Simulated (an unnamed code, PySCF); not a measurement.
Molecule: C3H6O, charge 0, multiplicity 1. 
Coordinates optimised at B3LYP-D3(BJ)/def2-TZVP (unnamed code):
```xyz
10

C     -1.5238     0.0613     0.0765
C     -0.3288    -0.3284    -0.7795
C      1.0078    -0.0772    -0.1359
O      1.1675     0.3908     0.9614
H     -1.5255    -0.4909     1.0163
H     -1.4953     1.1225     0.3239
H     -2.4572    -0.1461    -0.4476
H     -0.3236     0.2053    -1.7384
H     -0.3534    -1.3908    -1.0534
H      1.8839    -0.3607    -0.7585
```


Wanted: enthalpy of formation at 298 K (from the atomisation energy, B3LYP-D3(BJ)/def2-TZVP harmonic zero-point and thermal terms from PySCF, and the atoms' enthalpies of formation in the G2/97 table; no spin-orbit terms, and no core term in the frozen-core levels), in kcal/mol. Correlated levels leave the core frozen unless marked. UHF or UKS for open shells. No spin-orbit coupling. Non-relativistic. The coupled-cluster limit lacks core correlation, which all-electron functionals hold. CBS(X,Y): correlation extrapolated as X^-3; Hartree-Fock from the larger set. The bracket is a focal-point correction in the basis named.

Measured: -44.4 kcal/mol (CRC Handbook, as tabulated in the package chemicals); it holds spin-orbit and relativistic effects, and any other conformers, which these rows lack, and core correlation, which the frozen-core levels lack. This is an older compilation, not checked against later work.

| level | program | enthalpy of formation at 298 K (kcal/mol) | error against measurement |
|---|---|---|---|
| HF/def2-TZVPD | PySCF | 213.9 | 258.3 |
| BLYP-D3(BJ)/def2-TZVPD | unnamed code + dftd3 | -44.9 | -0.5 |
| B97M-V/def2-TZVPD | unnamed code | -43.6 | 0.8 |
| TPSSh-D4/def2-TZVPD | PySCF + dftd4 | -46.4 | -2.0 |
| r2SCANh/def2-TZVPD | unnamed code | -38.8 | 5.6 |
| r2SCAN0/def2-TZVPD | unnamed code | -29.8 | 14.6 |
| B2GP-PLYP/def2-TZVPD | unnamed code | -30.8 | 13.6 |
| CCSD/STO-3G | unnamed code | -36.1 | 8.3 |
| CCSD(T)/cc-pVTZ | unnamed code | -21.3 | 23.1 |
| RI-MP2/CBS(aug-cc-pVTZ,aug-cc-pVQZ)+[CCSD(T)-MP2]/aug-cc-pVTZ | unnamed code | -43.8 | 0.6 |
